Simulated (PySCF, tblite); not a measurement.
# N₂H₄: bond homolysis, part 3 of 3

tblite 0.8.0 and PySCF 2.14.0. Atoms count from 0.

### Step 18. Single point (N2H4): wavefunction

Geometry: PBE0-D3(BJ)/def2-SVP.

The job: settings as JSON, then the geometry in Å.

```
{"job": {"kind": "sp", "xc": "MP2", "basis": "ma-def2-TZVP", "grid": 2}, "charge": 0, "multiplicity": 1}
N      0.541370    -0.427655     0.247175
N     -0.539531     0.462981     0.177760
H      0.203706    -1.334289     0.560684
H      1.010997    -0.568330    -0.648480
H     -0.202234     1.407059     0.348773
H     -1.008263     0.464329    -0.729341
```

Method: wavefunction single point, frozen core, gas phase.

Log:

```text
final grid: 43472 points
cycle   1  E = -111.2045108833  dE =  6.671e-02  |g| = 2.931e-01  |ddm| = 1.598e+00
cycle   2  E = -111.2251674430  dE = -2.066e-02  |g| = 6.450e-02  |ddm| = 4.271e-01
cycle   3  E = -111.2262928510  dE = -1.125e-03  |g| = 1.757e-02  |ddm| = 6.454e-02
cycle   4  E = -111.2264365430  dE = -1.437e-04  |g| = 6.383e-03  |ddm| = 2.624e-02
cycle   5  E = -111.2264534814  dE = -1.694e-05  |g| = 2.134e-03  |ddm| = 7.941e-03
cycle   6  E = -111.2264568574  dE = -3.376e-06  |g| = 6.324e-04  |ddm| = 7.263e-03
cycle   7  E = -111.2264572643  dE = -4.070e-07  |g| = 1.105e-04  |ddm| = 2.503e-03
cycle   8  E = -111.2264572748  dE = -1.044e-08  |g| = 1.771e-05  |ddm| = 4.099e-04
cycle   9  E = -111.2264572750  dE = -2.418e-10  |g| = 2.862e-06  |ddm| = 2.038e-04
converged SCF energy = -111.2264572750
E(HF, exact integrals) = -111.2264809286
E(MP2) = -111.6538990326
```

Wall time 0.89 s (1 thread of Arm Neoverse V2, shared host).

### Step 19. Single point (NH2 radical): wavefunction

Geometry: PBE0-D3(BJ)/def2-SVP.

The job: settings as JSON, then the geometry in Å.

```
{"job": {"kind": "sp", "xc": "MP2", "basis": "ma-def2-TZVP", "grid": 2}, "charge": 0, "multiplicity": 2}
N      0.556013    -0.402643     0.256227
H      0.203147    -1.339457     0.515348
H      1.022232    -0.602658    -0.644833
```

With the program's defaults for keys left out, this is: wavefunction single point, frozen core, gas phase.

Log:

```text
final grid: 21736 points
cycle   1  E = -55.5661975139  dE = -3.254e-01  |g| = 1.843e-01  |ddm| = 7.140e-01
cycle   2  E = -55.5841647571  dE = -1.797e-02  |g| = 5.610e-02  |ddm| = 1.031e-01
cycle   3  E = -55.5858682134  dE = -1.703e-03  |g| = 2.153e-02  |ddm| = 3.712e-02
cycle   4  E = -55.5863158533  dE = -4.476e-04  |g| = 9.543e-03  |ddm| = 1.940e-02
cycle   5  E = -55.5864379922  dE = -1.221e-04  |g| = 4.288e-03  |ddm| = 1.161e-02
cycle   6  E = -55.5864740952  dE = -3.610e-05  |g| = 1.543e-03  |ddm| = 8.339e-03
cycle   7  E = -55.5864799535  dE = -5.858e-06  |g| = 5.134e-04  |ddm| = 4.145e-03
cycle   8  E = -55.5864806170  dE = -6.635e-07  |g| = 1.047e-04  |ddm| = 1.724e-03
cycle   9  E = -55.5864806357  dE = -1.869e-08  |g| = 2.673e-05  |ddm| = 2.018e-04
cycle  10  E = -55.5864806369  dE = -1.224e-09  |g| = 5.579e-06  |ddm| = 5.304e-05
converged SCF energy = -55.5864806369
E(HF, exact integrals) = -55.5864820935
E(MP2) = -55.7651533450
```

Run time: 0.16 s. Hardware: 1 thread of Arm Neoverse V2, shared host.

### Step 20. Single point (N₂H₃ radical): wavefunction

Geometry: PBE0-D3(BJ)/def2-SVP.

The job: settings as JSON, then the geometry in Å.

```
{"job": {"kind": "sp", "xc": "MP2", "basis": "ma-def2-TZVP", "grid": 2}, "charge": 0, "multiplicity": 2}
N      0.873604     0.527392    -0.274735
N     -0.308826     0.137527     0.206532
H      0.928679     0.137907    -1.223705
H     -0.580547     0.604844     1.065493
H     -1.091998    -0.064620    -0.414317
```

Method: wavefunction single point, frozen core, gas phase.

Log:

```text
final grid: 38104 points
cycle   1  E = -110.5732669144  dE =  5.789e-02  |g| = 2.640e-01  |ddm| = 1.140e+00
cycle   2  E = -110.6095478714  dE = -3.628e-02  |g| = 1.429e-01  |ddm| = 2.853e-01
cycle   3  E = -110.6185448660  dE = -8.997e-03  |g| = 4.578e-02  |ddm| = 8.956e-02
cycle   4  E = -110.6215719268  dE = -3.027e-03  |g| = 2.508e-02  |ddm| = 6.024e-02
cycle   5  E = -110.6229222929  dE = -1.350e-03  |g| = 1.402e-02  |ddm| = 4.539e-02
cycle   6  E = -110.6235276574  dE = -6.054e-04  |g| = 7.654e-03  |ddm| = 3.347e-02
cycle   7  E = -110.6236858041  dE = -1.581e-04  |g| = 3.366e-03  |ddm| = 1.919e-02
cycle   8  E = -110.6237184538  dE = -3.265e-05  |g| = 1.408e-03  |ddm| = 1.008e-02
cycle   9  E = -110.6237237475  dE = -5.294e-06  |g| = 5.820e-04  |ddm| = 4.102e-03
cycle  10  E = -110.6237246313  dE = -8.838e-07  |g| = 2.648e-04  |ddm| = 1.602e-03
cycle  11  E = -110.6237248469  dE = -2.157e-07  |g| = 1.155e-04  |ddm| = 8.840e-04
cycle  12  E = -110.6237248974  dE = -5.045e-08  |g| = 5.689e-05  |ddm| = 3.491e-04
cycle  13  E = -110.6237249094  dE = -1.197e-08  |g| = 3.143e-05  |ddm| = 1.707e-04
cycle  14  E = -110.6237249125  dE = -3.150e-09  |g| = 1.676e-05  |ddm| = 9.539e-05
converged SCF energy = -110.6237249125
E(HF, exact integrals) = -110.6237547220
E(MP2) = -111.0149388862
```

Wall time 1.3 s (1 thread of Arm Neoverse V2, shared host).

### Step 21. Bond homolysis: MP2/ma-def2-TZVP

This step combines the energies above: geometries from PBE0-D3(BJ)/def2-SVP, zero-point and thermal terms from PBE0-D3(BJ)/def2-SVP.

The job: settings as JSON, then the geometry in Å.

```
{"job": {"kind": "bd", "cap": 8, "geom": {"xc": "PBE0", "basis": "def2-SVP", "d3": "d3bj", "grid": 1}, "hess": 1, "level": {"xc": "MP2", "basis": "ma-def2-TZVP"}}, "charge": 0, "multiplicity": 1}
N      0.541370    -0.427655     0.247175
N     -0.539531     0.462981     0.177760
H      0.203706    -1.334289     0.560684
H      1.010997    -0.568330    -0.648480
H     -0.202234     1.407059     0.348773
H     -1.008263     0.464329    -0.729341
```

Output (the driver's rows laid out field by field):

```text
homolysis bond by bond, MP2/ma-def2-TZVP // PBE0-D3(BJ)/def2-SVP

row 1
  atoms                   0 1
  elements                N N
  length                  1.4023
  fragments               formula H2N, charge 0, multiplicity 2, smiles [NH2], kept yes, pieces 1, point_group C2v, largest_spin N 1.095; formula H2N, charge 0, multiplicity 2, smiles [NH2], kept yes, pieces 1, point_group C2v, largest_spin N 1.095
  electronic              324.49
  zero_kelvin             284.0
  enthalpy                292.87
  free_energy             245.17

row 2
  atoms                   0 2
  elements                N H
  length                  1.017
  fragments               formula H3N2, charge 0, multiplicity 2, smiles [NH]N, kept yes, pieces 1, point_group C1, largest_spin N 0.879; formula H, charge 0, multiplicity 2, smiles [H], kept yes, pieces 1
  electronic              365.34
  zero_kelvin             329.07
  enthalpy                335.05
  free_energy             298.65
```

Wall time 2.5 s (1 thread of Arm Neoverse V2, shared host).

Some single points behind these values are not shown above.

Dissociation energies (kJ/mol, gas phase, 298 K for the thermal columns):

| bond | fragments | electronic | enthalpy | free energy |
| --- | --- | --- | --- | --- |
| N0–N1 | [NH2] + [NH2] | 324.5 | 292.9 | 245.2 |
| N0–H2 | [NH]N + [H] | 365.3 | 335.1 | 298.6 |

### Step 22. Single point (N2H4): HF/ma-def2-TZVP

Geometry: PBE0-D3(BJ)/def2-SVP.

The job: settings as JSON, then the geometry in Å.

```
{"job": {"kind": "sp", "xc": "HF", "basis": "ma-def2-TZVP", "grid": 2}, "charge": 0, "multiplicity": 1}
N      0.541370    -0.427655     0.247175
N     -0.539531     0.462981     0.177760
H      0.203706    -1.334289     0.560684
H      1.010997    -0.568330    -0.648480
H     -0.202234     1.407059     0.348773
H     -1.008263     0.464329    -0.729341
```

Log:

```text
final grid: 43472 points
cycle   1  E = -111.2045108833  dE =  6.671e-02  |g| = 2.931e-01  |ddm| = 1.598e+00
cycle   2  E = -111.2251674430  dE = -2.066e-02  |g| = 6.450e-02  |ddm| = 4.271e-01
cycle   3  E = -111.2262928510  dE = -1.125e-03  |g| = 1.757e-02  |ddm| = 6.454e-02
cycle   4  E = -111.2264365430  dE = -1.437e-04  |g| = 6.383e-03  |ddm| = 2.624e-02
cycle   5  E = -111.2264534814  dE = -1.694e-05  |g| = 2.134e-03  |ddm| = 7.941e-03
cycle   6  E = -111.2264568574  dE = -3.376e-06  |g| = 6.324e-04  |ddm| = 7.263e-03
cycle   7  E = -111.2264572643  dE = -4.070e-07  |g| = 1.105e-04  |ddm| = 2.503e-03
cycle   8  E = -111.2264572748  dE = -1.044e-08  |g| = 1.771e-05  |ddm| = 4.099e-04
cycle   9  E = -111.2264572750  dE = -2.418e-10  |g| = 2.862e-06  |ddm| = 2.038e-04
converged SCF energy = -111.2264572750
```

It took 0.2 s on 1 thread of Arm Neoverse V2, shared host.

### Step 23. Single point (NH2 radical): HF/ma-def2-TZVP

Geometry: PBE0-D3(BJ)/def2-SVP.

The job: settings as JSON, then the geometry in Å.

```
{"job": {"kind": "sp", "xc": "HF", "basis": "ma-def2-TZVP", "grid": 2}, "charge": 0, "multiplicity": 2}
N      0.556013    -0.402643     0.256227
H      0.203147    -1.339457     0.515348
H      1.022232    -0.602658    -0.644833
```

Log:

```text
final grid: 21736 points
cycle   1  E = -55.5661975139  dE = -3.254e-01  |g| = 1.843e-01  |ddm| = 7.140e-01
cycle   2  E = -55.5841647571  dE = -1.797e-02  |g| = 5.610e-02  |ddm| = 1.031e-01
cycle   3  E = -55.5858682134  dE = -1.703e-03  |g| = 2.153e-02  |ddm| = 3.712e-02
cycle   4  E = -55.5863158533  dE = -4.476e-04  |g| = 9.543e-03  |ddm| = 1.940e-02
cycle   5  E = -55.5864379922  dE = -1.221e-04  |g| = 4.288e-03  |ddm| = 1.161e-02
cycle   6  E = -55.5864740952  dE = -3.610e-05  |g| = 1.543e-03  |ddm| = 8.339e-03
cycle   7  E = -55.5864799535  dE = -5.858e-06  |g| = 5.134e-04  |ddm| = 4.145e-03
cycle   8  E = -55.5864806170  dE = -6.635e-07  |g| = 1.047e-04  |ddm| = 1.724e-03
cycle   9  E = -55.5864806357  dE = -1.869e-08  |g| = 2.673e-05  |ddm| = 2.018e-04
cycle  10  E = -55.5864806369  dE = -1.224e-09  |g| = 5.579e-06  |ddm| = 5.304e-05
converged SCF energy = -55.5864806369
```

Run time: 0.08 s. Hardware: 1 thread of Arm Neoverse V2, shared host.

### Step 24. Single point (N₂H₃ radical): HF/ma-def2-TZVP

Geometry: PBE0-D3(BJ)/def2-SVP.

The job: settings as JSON, then the geometry in Å.

```
{"job": {"kind": "sp", "xc": "HF", "basis": "ma-def2-TZVP", "grid": 2}, "charge": 0, "multiplicity": 2}
N      0.873604     0.527392    -0.274735
N     -0.308826     0.137527     0.206532
H      0.928679     0.137907    -1.223705
H     -0.580547     0.604844     1.065493
H     -1.091998    -0.064620    -0.414317
```

Log:

```text
final grid: 38104 points
cycle   1  E = -110.5732669144  dE =  5.789e-02  |g| = 2.640e-01  |ddm| = 1.140e+00
cycle   2  E = -110.6095478714  dE = -3.628e-02  |g| = 1.429e-01  |ddm| = 2.853e-01
cycle   3  E = -110.6185448660  dE = -8.997e-03  |g| = 4.578e-02  |ddm| = 8.956e-02
cycle   4  E = -110.6215719268  dE = -3.027e-03  |g| = 2.508e-02  |ddm| = 6.024e-02
cycle   5  E = -110.6229222929  dE = -1.350e-03  |g| = 1.402e-02  |ddm| = 4.539e-02
cycle   6  E = -110.6235276574  dE = -6.054e-04  |g| = 7.654e-03  |ddm| = 3.347e-02
cycle   7  E = -110.6236858041  dE = -1.581e-04  |g| = 3.366e-03  |ddm| = 1.919e-02
cycle   8  E = -110.6237184538  dE = -3.265e-05  |g| = 1.408e-03  |ddm| = 1.008e-02
cycle   9  E = -110.6237237475  dE = -5.294e-06  |g| = 5.820e-04  |ddm| = 4.102e-03
cycle  10  E = -110.6237246313  dE = -8.838e-07  |g| = 2.648e-04  |ddm| = 1.602e-03
cycle  11  E = -110.6237248469  dE = -2.157e-07  |g| = 1.155e-04  |ddm| = 8.840e-04
cycle  12  E = -110.6237248974  dE = -5.045e-08  |g| = 5.689e-05  |ddm| = 3.491e-04
cycle  13  E = -110.6237249094  dE = -1.197e-08  |g| = 3.143e-05  |ddm| = 1.707e-04
cycle  14  E = -110.6237249125  dE = -3.150e-09  |g| = 1.676e-05  |ddm| = 9.539e-05
converged SCF energy = -110.6237249125
```

Wall time 0.36 s (1 thread of Arm Neoverse V2, shared host).

### Step 25. Bond homolysis: HF/ma-def2-TZVP

This step combines the energies above: geometries from PBE0-D3(BJ)/def2-SVP, zero-point and thermal terms from PBE0-D3(BJ)/def2-SVP.

The job: settings as JSON, then the geometry in Å.

```
{"job": {"kind": "bd", "cap": 8, "geom": {"xc": "PBE0", "basis": "def2-SVP", "d3": "d3bj", "grid": 1}, "hess": 1, "level": {"xc": "HF", "basis": "ma-def2-TZVP"}}, "charge": 0, "multiplicity": 1}
N      0.541370    -0.427655     0.247175
N     -0.539531     0.462981     0.177760
H      0.203706    -1.334289     0.560684
H      1.010997    -0.568330    -0.648480
H     -0.202234     1.407059     0.348773
H     -1.008263     0.464329    -0.729341
```

Output (the driver's rows laid out field by field):

```text
homolysis bond by bond, HF/ma-def2-TZVP // PBE0-D3(BJ)/def2-SVP

row 1
  atoms                   0 1
  elements                N N
  length                  1.4023
  fragments               formula H2N, charge 0, multiplicity 2, smiles [NH2], kept yes, pieces 1, point_group C2v, largest_spin N 1.095; formula H2N, charge 0, multiplicity 2, smiles [NH2], kept yes, pieces 1, point_group C2v, largest_spin N 1.095
  electronic              140.45
  zero_kelvin             99.97
  enthalpy                108.83
  free_energy             61.14

row 2
  atoms                   0 2
  elements                N H
  length                  1.017
  fragments               formula H3N2, charge 0, multiplicity 2, smiles [NH]N, kept yes, pieces 1, point_group C1, largest_spin N 0.879; formula H, charge 0, multiplicity 2, smiles [H], kept yes, pieces 1
  electronic              270.22
  zero_kelvin             233.96
  enthalpy                239.93
  free_energy             203.54
```

Wall time 0.77 s (1 thread of Arm Neoverse V2, shared host).

Some single points behind these values are not shown above.

Dissociation energies (kJ/mol, gas phase, 298 K for the thermal columns):

| bond | fragments | electronic | enthalpy | free energy |
| --- | --- | --- | --- | --- |
| N0–N1 | [NH2] + [NH2] | 140.4 | 108.8 | 61.1 |
| N0–H2 | [NH]N + [H] | 270.2 | 239.9 | 203.5 |

### Step 26. What came out

This closing draws on all 3 parts.

```
                                        quantity                     value
       strongest single infrared mode (GFN2-xTB)      995 cm⁻¹, 136 km/mol
                    zero-point energy (GFN2-xTB)             31.8 kcal/mol
                                     point group                        C2
            rotational constants (main isotopes)  146.08, 25.00, 24.95 GHz
           surface potential, least and greatest        -1.74 V and 1.51 V
    bond enthalpy (ΔH), N0–N1 (M06-2X/def2-TZVP)              287.4 kJ/mol
    bond enthalpy (ΔH), N0–H2 (M06-2X/def2-TZVP)              337.9 kJ/mol
bond enthalpy (ΔH), N0–N1 (CCSD(T)/ma-def2-TZVP)              260.4 kJ/mol
bond enthalpy (ΔH), N0–H2 (CCSD(T)/ma-def2-TZVP)              328.3 kJ/mol
    bond enthalpy (ΔH), N0–N1 (MP2/ma-def2-TZVP)              292.9 kJ/mol
    bond enthalpy (ΔH), N0–H2 (MP2/ma-def2-TZVP)              335.1 kJ/mol
     bond enthalpy (ΔH), N0–N1 (HF/ma-def2-TZVP)              108.8 kJ/mol
     bond enthalpy (ΔH), N0–H2 (HF/ma-def2-TZVP)              239.9 kJ/mol
```

**Reading.** No mode is imaginary among the 12: a minimum at this level. Unscaled tight-binding wavenumbers are off by several per cent, some by more. Its intensities can rank the bands wrongly. The optimisation took 7 steps and gained 0.016 eV; among the close pairs (by a distance rule), N0–N1 changed most, from 1.425 to 1.402 Å (PBE0/def2-SVP). At M06-2X/def2-TZVP the bond enthalpy (ΔH) runs from 287.4 kJ/mol (N0–N1) to 337.9 kJ/mol (N0–H2). At CCSD(T)/ma-def2-TZVP the bond enthalpy (ΔH) runs from 260.4 kJ/mol (N0–N1) to 328.3 kJ/mol (N0–H2). At MP2/ma-def2-TZVP the bond enthalpy (ΔH) runs from 292.9 kJ/mol (N0–N1) to 335.1 kJ/mol (N0–H2). At HF/ma-def2-TZVP the bond enthalpy (ΔH) runs from 108.8 kJ/mol (N0–N1) to 239.9 kJ/mol (N0–H2). Hartree-Fock lacks correlation, so its bond and fragment energies are far off.
